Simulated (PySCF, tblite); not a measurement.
Isomers of C4H7OS (doublet state), one GFN2-xTB conformer each. Single-point energies are computed at B3LYP/pcH-1 (PySCF, gas phase, no added dispersion term), electronic only. GFN2-xTB treats the open shell by occupation alone, and not every SCF solution was tested for stability.

Problem. Rank them by B3LYP/pcH-1 energy, lowest first (kcal/mol).
A. `[CH3:1][CH2:2][O:3][CH2:4][C:5]=[S:6]` (doublet state) with C1–C2–O3–C4 180°, C2–O3–C4–C5 180°, O3–C4–C5–S6 0°
B. `[CH3:1][S:2][C:3]1[CH2:4][CH2:5][O:6]1` (doublet state) with C1–S2–C3–C4 174°
C. `[CH3:1][C:2]([SH:3])[C:4]([CH3:5])=[O:6]` (doublet state) with C1–C2–S3–H 0°, C1–C2–C4–C5 180°

Solution. C (0.0), A (35.4), B (40.1).

As drawn, the lowest has an S–H bond, which the highest lacks; the highest has a four-membered ring, which the lowest lacks. Neighbours under 5.0 kcal/mol apart (CCOC[C]=S and CS[C]1CCO1) can change places with a better method, another conformer or zero-point energy. GFN2-xTB itself gives, in the same order: 0.0, 31.6, 23.5. Both levels put the same isomer lowest; measured from each level's own lowest isomer, the values differ by up to 16.6 kcal/mol (CS[C]1CCO1: 23.5 against 40.1).

Problem. What happens when harmonic zero-point energies from GFN2-xTB frequencies are added?

Solution. 
```
       SMILES  ZPE (kcal/mol)  electronic (kcal/mol)  with ZPE (kcal/mol)
C[C](S)C(C)=O            60.8                    0.0                  0.0
    CCOC[C]=S            62.7                   35.4                 37.4
   CS[C]1CCO1            63.2                   40.1                 42.5
```

The zero-point energies span 2.4 kcal/mol. The order is unchanged.

Wall-clock times with 13 atoms in the input: PySCF (3 runs), 98 s to 1.7 min each. They ran on one thread of AMD EPYC or Intel Xeon at 2.5 GHz. The hosts were shared with other jobs, which can slow a run.
